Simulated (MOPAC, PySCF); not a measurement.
The scaffold allenyl-X carries different groups X. Isolated molecules, 0 K electronic values unless said otherwise. One relaxed conformer stands for each flexible species; it need not be the lowest. Strings in code marks are SMILES.

Quantity: vertical ionisation energy (energy after one electron is removed minus that of the parent at the parent's geometry), in eV.

Level 1: B3LYP/6-31G* // PBE0-D3(BJ)/def2-TZVP (PySCF)
Level 2: PBE/6-31G* // PBE0-D3(BJ)/def2-TZVP (PySCF)
Level 3: minus the HOMO energy of AM1 // PBE0-D3(BJ)/def2-TZVP (MOPAC)
Level 4: minus the HOMO energy of HF/6-31G* // PBE0-D3(BJ)/def2-TZVP (PySCF)

| species | level 1 | level 2 | level 3 | level 4 |
|---|---|---|---|---|
| `C=C=[CH][AlH2]` | … | 8.89 | 9.58 | 9.54 |
| `C=C=C` | 9.89 | … | … | … |
| `C=C=CC` | 9.22 | 9.13 | … | 9.64 |
| `C=C=CF` | 9.62 | 9.47 | 9.92 | 10.12 |
| `C=C=CCl` | 9.41 | 9.27 | 9.98 | … |
| `C=C=CBr` | 9.22 | 9.06 | 9.97 | 9.75 |

**Question.** What belongs in the gaps?

**Answer.** 
- `C=C=[CH][AlH2]`, level 1: 9.05
- `C=C=C`, level 2: 9.84
- `C=C=C`, level 3: 10.17
- `C=C=C`, level 4: 10.14
- `C=C=CC`, level 3: 9.74
- `C=C=CCl`, level 4: 9.93
